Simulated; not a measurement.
The same path of CH4AlCl + H (8 atoms, charge 0, multiplicity 2) was run twice with different band settings. Lost on the way: Al1–H2. Made: H2–H8.

The calculation used an electronic-structure code, UKS PBE0-D4/6-31G*.

Relaxed end points:

```xyz
8
Properties=species:S:1:pos:R:3
Al 0.022 0.007 -0.179
H -0.155 -0.012 1.397
C 1.713 0.012 -1.140
H 2.067 -1.017 -1.293
H 1.618 0.470 -2.130
H 2.496 0.540 -0.584
Cl -1.778 0.012 -1.293
H -0.128 -0.014 4.192
```

```xyz
8
Properties=species:S:1:pos:R:3
Al 0.018 0.014 -0.431
H -0.275 0.100 3.146
C 1.769 0.016 -1.341
H 1.933 -0.963 -1.811
H 1.765 0.773 -2.136
H 2.599 0.221 -0.659
Cl -1.685 -0.262 -1.689
H -0.270 0.101 3.891
```

Common settings: movable images 7; climbing image yes; spring 5.0 eV/Å²; start path through a guess of the saddle point; force threshold 0.05 eV/Å; end points relaxed.

| run | optimiser | iteration limit | largest step |
| --- | --- | --- | --- |
| 1 | quadratic models (default) | 54 | default |
| 2 | fire | 60 | 0.02 Å |

Question: What does each run give, and how far can it be trusted?

Answer: Run 1: converged after 8 iterations, highest image 0.062 eV above the first end. A vibrational analysis at the climbing image gives one clearly imaginary mode, 568i cm⁻¹, and a faint second one (24i cm⁻¹) that may be numerical noise or a soft torsion: probably a first-order saddle point.
Run 2: converged after 28 iterations, highest image 0.062 eV above the first end. Another band between the same ends (7 images) ends at a top of the same energy, where a vibrational analysis finds 1 clearly imaginary mode.

Wall-clock times: PBE0-D4/6-31G* relaxation (2 runs, 8 atoms), 27 to 49 s each; PBE0-D4/6-31G* vibrational analysis, 96 s; PBE0-D4/6-31G* path search (2 runs, 8 atoms), 3.4 to 10 min each. They ran on one thread of Arm Neoverse V2. Launch command: `dft run input.yaml --threads 1 --pin off --max-ram 2048MiB --backend cpu --events-out ev --progress --plain --runs-dir out`. Each time covers all that its run computed. The hosts were shared, and the program was a development build.
